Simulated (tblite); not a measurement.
Compound: C5H4S.
Structure used (GFN2-xTB), in Å, numbered top down from 1:
```
atom  x, y, z in Å
C1     2.833   -0.168   -0.101
C2     1.641   -0.334   -0.133
C3     0.259   -0.537   -0.174
C4    -0.642    0.422    0.141
C5    -2.040    0.201    0.094
S6    -3.148    1.342    0.469
H7     3.872   -0.020   -0.072
H8    -0.073   -1.522   -0.480
H9    -0.307    1.405    0.444
H10   -2.386   -0.785   -0.209
```

Computed with GFN2-xTB (tblite): harmonic, unscaled wavenumbers at the GFN2-xTB geometry, gas phase. Errors from tens to a few hundred cm⁻¹ against measured bands are possible. One conformer, not necessarily the lowest.

Harmonic wavenumbers (cm⁻¹): 107.1, 111.6, 183.4, 262.8, 382.9, 397.5, 483.7, 631.9, 662.4, 773.8, 807.8, 978.7, 1017.3, 1060.8, 1175.3, 1207.1, 1258.3, 1333.2, 1568.0, 2224.7, 2974.1, 3037.4, 3081.5, 3393.4.

A = 23495, B = 1001, C = 959.8 MHz; mass 96.003 u (most abundant isotopes); point group Cs, symmetry number 1.

**Question.** What is the zero-point energy?

**Answer.** Half the sum of the wavenumbers: 14557 cm⁻¹ = 41.62 kcal/mol.

**Question.** Entropy at 200 K, 1 bar (ideal gas, RRHO, classical rotation)?

**Answer.** Translation 37.64, rotation 25.87, vibration 9.20: S = 72.7 cal/(mol K).

**Question.** And Cp and H(200 K) − H(0)?

**Answer.** Cp = 19.45 cal/(mol K), of which vibrations give 11.50 (their classical limit is 24 R = 47.7); H(200 K) − H(0) = 2.68 kcal/mol without the zero-point energy, 1.09 from vibrations.

**Question.** Which modes carry the vibrational entropy at 200 K?

**Answer.** 107.1 cm⁻¹: 2.55; 111.6 cm⁻¹: 2.48; 183.4 cm⁻¹: 1.57; 262.8 cm⁻¹: 0.99; 382.9 cm⁻¹: 0.50; 397.5 cm⁻¹: 0.46 cal/(mol K); the other 18 give 0.63 together.

**Question.** What must be added to the electronic energy to get the Gibbs energy at 200 K and 1 bar?

**Answer.** ZPE + [H(200 K) − H(0)] − T·S = 41.62 + 2.68 − 14.54 = 29.76 kcal/mol.

**Question.** How do the functions run with temperature in this model?

**Answer.** 
```json
{"T (K)": "150", "S (cal/(mol K))": "67.5", "Cp (cal/(mol K))": "16.6", "H − H(0) (kcal/mol)": "1.78", "G − H(0) (kcal/mol)": "-8.35", "ln q(vib)": "1.20"}
{"T (K)": "250", "S (cal/(mol K))": "77.3", "Cp (cal/(mol K))": "22.2", "H − H(0) (kcal/mol)": "3.73", "G − H(0) (kcal/mol)": "-15.61", "ln q(vib)": "2.57"}
{"T (K)": "298.15", "S (cal/(mol K))": "81.5", "Cp (cal/(mol K))": "24.8", "H − H(0) (kcal/mol)": "4.86", "G − H(0) (kcal/mol)": "-19.43", "ln q(vib)": "3.25"}
{"T (K)": "400", "S (cal/(mol K))": "89.4", "Cp (cal/(mol K))": "29.6", "H − H(0) (kcal/mol)": "7.63", "G − H(0) (kcal/mol)": "-28.15", "ln q(vib)": "4.68"}
{"T (K)": "600", "S (cal/(mol K))": "102.8", "Cp (cal/(mol K))": "36.4", "H − H(0) (kcal/mol)": "14.28", "G − H(0) (kcal/mol)": "-47.42", "ln q(vib)": "7.42"}
{"T (K)": "900", "S (cal/(mol K))": "118.9", "Cp (cal/(mol K))": "42.6", "H − H(0) (kcal/mol)": "26.22", "G − H(0) (kcal/mol)": "-80.77", "ln q(vib)": "11.19"}
```

q(vib) and H(0) count from the zero-point level.

**Question.** Blend soft modes into free rotors: weight 1/[1 + (100 cm⁻¹/ν̃)⁴] for the oscillator and the rest for a rotor with moment μB/(μ + B), μ = h/(8π²ν), B = 10⁻⁴⁴ kg m². What vibrational entropy results?

**Answer.** 9.12 cal/(mol K) in place of 9.20, which changes −T·S at 200 K by +0.02 kcal/mol.

Hindered rotation and anharmonicity are outside this model. Other conformers, if any are populated, would add a mixing term that is left out.
